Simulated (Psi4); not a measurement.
# A workflow on C2H6S (SMILES CCS), part 2 of 2

Psi4 1.11.

### 3 Vibrational wavenumbers at HF-3c/MINIX (run 2)

File c2h6s.xyz:

```xyz
9
C2H6S
C     -0.698974     0.366424    -0.597608
C      0.657876    -0.228156    -0.137036
S      0.541168    -1.137268     1.467053
H     -1.441567    -0.417622    -0.697610
H     -0.580430     0.860799    -1.557628
H     -1.061620     1.093143     0.120718
H      1.013379    -0.947996    -0.872006
H      1.406703     0.556768    -0.064656
H      0.096955    -0.072253     2.207211
```

File run.py:

```python
import psi4

psi4.set_memory(1600000000)
psi4.set_num_threads(1)
psi4.core.set_output_file('psi4.out', False)

with open('c2h6s.xyz') as f:
    atoms = ''.join(f.readlines()[2:])
m = psi4.geometry('0 1\n' + atoms + 'symmetry c1')

psi4.set_options({
    't': 298.15,
    'rotational_symmetry_number': 1,
    'scf_type': 'pk',
})

e_tot, wfn = psi4.frequency('HF-3C', return_wfn=True)
print('E =', round(e_tot, 9))
print('wavenumbers / cm^-1:', wfn.frequencies().np.round(1))
for k in ('ZPVE', 'ENTHALPY', 'GIBBS FREE ENERGY'):
    print(f'{k}: {psi4.variable(k):.8f} Eh')
```

Started as:

```sh
$ python run.py
```

psi4.out:

```text
gradient() will perform analytic gradient computation.

   => Loading Basis Set <=

    Name: MINIX
    Role: ORBITAL
    Keyword: BASIS

   => HF3C: Empirical Dispersion <=

        s6 =       1.000000
        s8 =       0.877700
        a1 =       0.417100
        a2 =       2.914900

         ---------------------------------------------------------
                                   SCF
                              RHF Reference
                        1 Threads,   1525 MiB Core
         ---------------------------------------------------------

  ==> Geometry <==

    Molecular point group: c1
    Full point group: C1

    Geometry (in Angstrom), charge = 0, multiplicity = 1:

       Center              X                  Y                   Z               Mass
    ------------   -----------------  -----------------  -----------------  -----------------
         C           -0.960798065398     0.908521612944    -1.197718458225    12.000000000000
         C            0.396051934602     0.313941612944    -0.737146458225    12.000000000000
         S            0.279343934602    -0.595170387056     0.866942541775    31.972071174400
[... 5 lines of this table left out ...]
         H           -0.164869065398     0.469844612944     1.607100541775     1.007825032230

  Running in c1 symmetry.

  Rotational constants: A =      0.93667  B =      0.17294  C =      0.15793 [cm^-1]
  Rotational constants: A =  28080.78256  B =   5184.59740  C =   4734.61432 [MHz]
  Nuclear repulsion =  106.178034242474510

  Charge       = 0
  Multiplicity = 1
  Electrons    = 34
  Nalpha       = 17
  Nbeta        = 17

  ==> Algorithm <==

  SCF Algorithm Type is PK.
  DIIS enabled.
  MOM disabled.
  Fractional occupation disabled.
  Guess Type is SAD.
  Energy threshold   = 1.00e-08
  Density threshold  = 1.00e-08
  Integral threshold = 1.00e-12

  ==> Primary Basis <==

  Basis Set: MINIX
    Blend: MINIX
    Number of shells: 18
    Number of basis functions: 30
    Number of Cartesian functions: 31
    Spherical Harmonics?: true
    Max angular momentum: 2

  ==> Integral Setup <==

  Using in-core PK algorithm.
   Calculation information:
      Number of atoms:                   9
      Number of AO shells:              18
      Number of primitives:             52
      Number of atomic orbitals:        31
      Number of basis functions:        30

      Integral cutoff                 1.00e-12
      Number of threads:                 1

  Performing in-core PK
  Using 216690 doubles for integral storage.
  We computed 13919 shell quartets total.
  Whereas there are 14706 unique shell quartets.

  ==> DiskJK: Disk-Based J/K Matrices <==

    J tasked:                  Yes
    K tasked:                  Yes
    wK tasked:                  No
    Memory [MiB]:             1144
    Schwarz Cutoff:          1E-12

  Minimum eigenvalue in the overlap matrix is 2.1368522390E-01.
  Reciprocal condition number of the overlap matrix is 8.7271401038E-02.
    Using symmetric orthogonalization.

  ==> Pre-Iterations <==

  SCF Guess: Superposition of Atomic Densities via on-the-fly atomic UHF (no occupation information).

   -------------------------
    Irrep   Nso     Nmo
   -------------------------
     A         30      30
   -------------------------
    Total      30      30
   -------------------------

  ==> Iterations <==

                        Total Energy        Delta E     RMS |[F,P]|

   @RHF iter SAD:  -472.19505852077225   -4.72195e+02   0.00000e+00
   @RHF iter   1:  -474.25016373866714   -2.05511e+00   7.25587e-03 ADIIS/DIIS
   @RHF iter   2:  -474.28818807471350   -3.80243e-02   2.33970e-03 ADIIS/DIIS
   @RHF iter   3:  -474.29124753975367   -3.05947e-03   4.80636e-04 ADIIS/DIIS
   @RHF iter   4:  -474.29150834409597   -2.60804e-04   1.16188e-04 ADIIS/DIIS
   @RHF iter   5:  -474.29152078103613   -1.24369e-05   1.98834e-05 DIIS
   @RHF iter   6:  -474.29152126422235   -4.83186e-07   4.67181e-06 DIIS
   @RHF iter   7:  -474.29152129166130   -2.74389e-08   8.30944e-07 DIIS
   @RHF iter   8:  -474.29152129253595   -8.74650e-10   1.94373e-07 DIIS
   @RHF iter   9:  -474.29152129259052   -5.45697e-11   3.89524e-08 DIIS
   @RHF iter  10:  -474.29152129259279   -2.27374e-12   7.48311e-09 DIIS
  Energy and wave function converged.

  ==> Post-Iterations <==

    Orbital Energies [Eh]
    ---------------------

    Doubly Occupied:

       1A    -91.269654     2A    -11.196752     3A    -11.161733
       4A     -8.889313     5A     -6.538416     6A     -6.536993
       7A     -6.534204     8A     -1.064081     9A     -0.934960
      10A     -0.822802    11A     -0.638175    12A     -0.594380
      13A     -0.548664    14A     -0.524635    15A     -0.497270
      16A     -0.436819    17A     -0.346005

    Virtual:

      18A      0.287424    19A      0.403901    20A      0.577439
      21A      0.610234    22A      0.663155    23A      0.735400
      24A      0.752250    25A      0.768103    26A      0.928554
      27A      0.967797    28A      0.989428    29A      1.042368
      30A      1.195080

    Final Occupation by Irrep:
              A
    DOCC [    17 ]
    NA   [    17 ]
    NB   [    17 ]

  @RHF Final Energy:  -474.29152129259279

   => Energetics <=

    Nuclear Repulsion Energy =            106.1780342424745101
    One-Electron Energy =                -863.8608720272127357
    Two-Electron Energy =                 283.3955782754275106
    Total Energy =                       -474.2915212925927904

Computation Completed

Properties will be evaluated at   0.000000,   0.000000,   0.000000 [a0]

Properties computed using the SCF density matrix

 Multipole Moments:

[... 5 lines left out ...]
 Dipole X            :          1.8750637           -1.9964923           -0.1214286
 Dipole Y            :         -3.4470981            4.0392477            0.5921496
 Dipole Z            :          3.7915394           -4.1625802           -0.3710408
[... 171 lines left out ...]
                        Total Energy        Delta E     RMS |[F,P]|
[... 1 line left out ...]
   @RHF iter SAD:  -472.19505852077225   -4.72195e+02   0.00000e+00
   @RHF iter   1:  -474.25016373866748   -2.05511e+00   7.25587e-03 ADIIS/DIIS
   @RHF iter   2:  -474.28818807471384   -3.80243e-02   2.33970e-03 ADIIS/DIIS
   @RHF iter   3:  -474.29124753975356   -3.05947e-03   4.80636e-04 ADIIS/DIIS
   @RHF iter   4:  -474.29150834409569   -2.60804e-04   1.16188e-04 ADIIS/DIIS
   @RHF iter   5:  -474.29152078103613   -1.24369e-05   1.98834e-05 DIIS
   @RHF iter   6:  -474.29152126422235   -4.83186e-07   4.67181e-06 DIIS
   @RHF iter   7:  -474.29152129166044   -2.74381e-08   8.30944e-07 DIIS
   @RHF iter   8:  -474.29152129253606   -8.75616e-10   1.94373e-07 DIIS
   @RHF iter   9:  -474.29152129259080   -5.47402e-11   3.89524e-08 DIIS
   @RHF iter  10:  -474.29152129259359   -2.78533e-12   7.48311e-09 DIIS
  Energy and wave function converged.
[... 23 lines left out ...]
    Final Occupation by Irrep:
[... 5 lines left out ...]
  @RHF Final Energy:  -474.29152129259359
[... 3 lines left out ...]
    Nuclear Repulsion Energy =            106.1780342424745101
    One-Electron Energy =                -863.8608720272143273
    Two-Electron Energy =                 283.3955782754283064
    Total Energy =                       -474.2915212925935862
[... 14 lines left out ...]
 Dipole X            :          1.8750637           -1.9964923           -0.1214286
 Dipole Y            :         -3.4470981            4.0392477            0.5921496
 Dipole Z            :          3.7915394           -4.1625802           -0.3710408
[... 182 lines left out ...]
    Convergence         =   1.000E-06
[... 64 lines left out ...]
  non-mass-weighted Hessian:       Symmetric? True   Hermitian? True   Lin Dep Dim?  0 (0)
[... 2 lines left out ...]
  mass-weighted Hessian:           Symmetric? True   Hermitian? True   Lin Dep Dim?  0 (0)
[... 11 lines left out ...]
  projected mass-weighted Hessian: Symmetric? True   Hermitian? True   Lin Dep Dim?  6 (6)
[... 92 lines left out ...]
  Vibration                       22                  23                  24
  Freq [cm^-1]                2969.4028           3551.8680           3579.4019
  Irrep                           A                   A                   A
  Reduced mass [u]              1.0389              1.0390              1.0660
  Force const [mDyne/A]         5.3972              7.7230              8.0466
  Turning point v=0 [a0]        0.1976              0.1806              0.1776
  RMS dev v=0 [a0 u^1/2]        0.1424              0.1302              0.1297
  IR activ [km/mol]            31.3139             18.7094             33.1987
  Char temp [K]               4272.3095           5110.3472           5149.9623
  ----------------------------------------------------------------------------------
      1   C               -0.00  0.00  0.00   -0.04  0.02 -0.02   -0.00 -0.00  0.00
      2   C               -0.00  0.00 -0.00    0.00 -0.00 -0.00    0.06 -0.00 -0.04
      3   S                0.01 -0.02 -0.02    0.00 -0.00  0.00   -0.00 -0.00  0.00
[... 5 lines of this table left out ...]
      9   H               -0.32  0.78  0.53    0.00 -0.00 -0.00   -0.00 -0.00  0.01

  Vibration                       25                  26                  27
  Freq [cm^-1]                3663.8841           3689.8561           3703.0708
  Irrep                           A                   A                   A
  Reduced mass [u]              1.1111              1.1085              1.1090
  Force const [mDyne/A]         8.7880              8.8920              8.9601
  Turning point v=0 [a0]        0.1720              0.1716              0.1712
  RMS dev v=0 [a0 u^1/2]        0.1282              0.1277              0.1275
  IR activ [km/mol]            29.9135             34.2204             40.8221
  Char temp [K]               5271.5135           5308.8815           5327.8944
  ----------------------------------------------------------------------------------
      1   C                0.00  0.01  0.01    0.04  0.03 -0.08   -0.02 -0.08 -0.04
      2   C               -0.03 -0.08 -0.04    0.00 -0.00 -0.00   -0.00 -0.01 -0.01
      3   S                0.00  0.00 -0.00    0.00 -0.00  0.00    0.00  0.00 -0.00
[... 5 lines of this table left out ...]
      9   H               -0.00  0.00  0.01    0.00  0.00  0.00   -0.00  0.00  0.00

  ==> Thermochemistry Components <==

  Entropy, S
    Electronic S                             0.000 [cal/(mol K)]        0.000 [J/(mol K)]       0.00000000 [mEh/K] (multiplicity = 1)
    Translational S                         38.294 [cal/(mol K)]      160.222 [J/(mol K)]       0.06102533 [mEh/K] (mol. weight = 62.0190 [u], P = 101325.00 [Pa])
    Rotational S                            23.660 [cal/(mol K)]       98.992 [J/(mol K)]       0.03770401 [mEh/K] (symmetry no. = 1)
    Vibrational S                            5.652 [cal/(mol K)]       23.646 [J/(mol K)]       0.00900628 [mEh/K]
  Total S                                   67.605 [cal/(mol K)]      282.860 [J/(mol K)]       0.10773562 [mEh/K]
  Correction S                               0.000 [cal/(mol K)]        0.000 [J/(mol K)]       0.00000000 [mEh/K]

  Constant volume heat capacity, Cv
    Electronic Cv                            0.000 [cal/(mol K)]        0.000 [J/(mol K)]       0.00000000 [mEh/K]
    Translational Cv                         2.981 [cal/(mol K)]       12.472 [J/(mol K)]       0.00475022 [mEh/K]
    Rotational Cv                            2.981 [cal/(mol K)]       12.472 [J/(mol K)]       0.00475022 [mEh/K]
    Vibrational Cv                           7.767 [cal/(mol K)]       32.496 [J/(mol K)]       0.01237690 [mEh/K]
  Total Cv                                  13.728 [cal/(mol K)]       57.439 [J/(mol K)]       0.02187733 [mEh/K]
  Correction Cv                              0.000 [cal/(mol K)]        0.000 [J/(mol K)]       0.00000000 [mEh/K]

  Constant pressure heat capacity, Cp
    Electronic Cp                            0.000 [cal/(mol K)]        0.000 [J/(mol K)]       0.00000000 [mEh/K]
    Translational Cp                         4.968 [cal/(mol K)]       20.786 [J/(mol K)]       0.00791703 [mEh/K]
    Rotational Cp                            2.981 [cal/(mol K)]       12.472 [J/(mol K)]       0.00475022 [mEh/K]
    Vibrational Cp                           7.767 [cal/(mol K)]       32.496 [J/(mol K)]       0.01237690 [mEh/K]
  Total Cp                                  15.715 [cal/(mol K)]       65.753 [J/(mol K)]       0.02504414 [mEh/K]
  Correction Cp                              0.000 [cal/(mol K)]        0.000 [J/(mol K)]       0.00000000 [mEh/K]

  ==> Thermochemistry Energy Analysis <==

  Raw electronic energy, E_e
  Total E_e, Electronic energy at well bottom                                          -474.29152129 [Eh]

  Zero-point vibrational energy, ZPVE = Sum_i omega_i / 2,  E_0 = E_e + ZPVE
    Vibrational ZPVE                        54.334 [kcal/mol]      227.333 [kJ/mol]       0.08658673 [Eh]       19003.590 [cm^-1]
  Correction ZPVE to E_e                    54.334 [kcal/mol]      227.333 [kJ/mol]       0.08658673 [Eh]       19003.590 [cm^-1]
  Total E_0, Enthalpy at 0 [K]                                                         -474.20493456 [Eh]
  *** Absolute enthalpy, not an enthalpy of formation ***

  Thermal (internal) energy, E (includes ZPVE and finite-temperature corrections)
    Electronic contrib to E beyond E_e       0.000 [kcal/mol]        0.000 [kJ/mol]       0.00000000 [Eh]
    Translational contrib to E               0.889 [kcal/mol]        3.718 [kJ/mol]       0.00141628 [Eh]
    Rotational contrib to E                  0.889 [kcal/mol]        3.718 [kJ/mol]       0.00141628 [Eh]
    Vibrational contrib to E                55.376 [kcal/mol]      231.694 [kJ/mol]       0.08824742 [Eh]
  Correction E                              57.154 [kcal/mol]      239.130 [kJ/mol]       0.09107997 [Eh]
  Total E, Thermal (internal) energy at  298.15 [K]                                    -474.20044132 [Eh]

  Enthalpy, H_trans = E_trans + k_B * T = E_trans + P * V
    Electronic contrib to H beyond E_e       0.000 [kcal/mol]        0.000 [kJ/mol]       0.00000000 [Eh]
    Translational contrib to H               1.481 [kcal/mol]        6.197 [kJ/mol]       0.00236046 [Eh]
    Rotational contrib to H                  0.889 [kcal/mol]        3.718 [kJ/mol]       0.00141628 [Eh]
    Vibrational contrib to H                55.376 [kcal/mol]      231.694 [kJ/mol]       0.08824742 [Eh]
  Correction H                              57.746 [kcal/mol]      241.609 [kJ/mol]       0.09202416 [Eh]
  Total H, Enthalpy at  298.15 [K]                                                     -474.19949714 [Eh]
  *** Absolute enthalpy, not an enthalpy of formation ***

  Gibbs free energy, G = H - T * S
    Electronic contrib to G beyond E_e       0.000 [kcal/mol]        0.000 [kJ/mol]       0.00000000 [Eh]
    Translational contrib to G              -9.936 [kcal/mol]      -41.573 [kJ/mol]      -0.01583424 [Eh]
    Rotational contrib to G                 -6.165 [kcal/mol]      -25.796 [kJ/mol]      -0.00982517 [Eh]
    Vibrational contrib to G                53.691 [kcal/mol]      224.644 [kJ/mol]       0.08556220 [Eh]
  Correction G                              37.590 [kcal/mol]      157.275 [kJ/mol]       0.05990278 [Eh]
  Total G, Gibbs energy at  298.15 [K]                                                 -474.23161851 [Eh]
  *** Absolute Gibbs energy, not a free energy of formation ***
```

On the terminal:

```text
Warning: used thermodynamics relations inappropriate for low-frequency modes: ['200.1035' '256.3022' '354.8915']
E = -474.291521293
wavenumbers / cm^-1: [ 200.1  256.3  354.9  763.5  831.3  988.  1130.3 1218.7 1275.8 1456.2
 1526.4 1647.7 1719.7 1737.3 1743.5 2969.4 3551.9 3579.4 3663.9 3689.9
 3703.1]
ZPVE: 0.08658673 Eh
ENTHALPY: -474.19949714 Eh
GIBBS FREE ENERGY: -474.23161851 Eh
```

Wall time 10 s (1 thread of Intel Xeon Platinum 8259CL at 2.50GHz (Skylake/Cascade Lake), shared host); peak memory 0.23 GiB.

### 4 What came out

This closing draws on all 2 parts.

| quantity | value |
| --- | --- |
| run 1, HF-3c/MINIX: total energy at the end | -474.29148 Eh |
| run 1, HF-3c/MINIX: dipole moment | 1.80 D |
| run 1, HF-3c/MINIX: HOMO energy | -9.42 eV |
| run 1, HF-3c/MINIX: LUMO energy | 7.82 eV |
| run 1, HF-3c/MINIX: HOMO–LUMO gap | 17.24 eV |
| run 2, HF-3c/MINIX: total energy | -474.29152 Eh |
| run 2, HF-3c/MINIX: lowest harmonic wavenumber | 200 cm⁻¹ |
| run 2, HF-3c/MINIX: highest harmonic wavenumber | 3703 cm⁻¹ |
| run 2, HF-3c/MINIX: zero-point energy | 227.3 kJ/mol |
| run 2, HF-3c/MINIX: ideal-gas entropy at 298.15 K (symmetry number 1 as used) | 67.6 cal/(mol K) |

The optimisation (run 1, HF-3c/MINIX) took 5 steps and changed the energy by -0.066 eV. All 21 modes (run 2, HF-3c/MINIX) are real, so the shape is a minimum at this level.
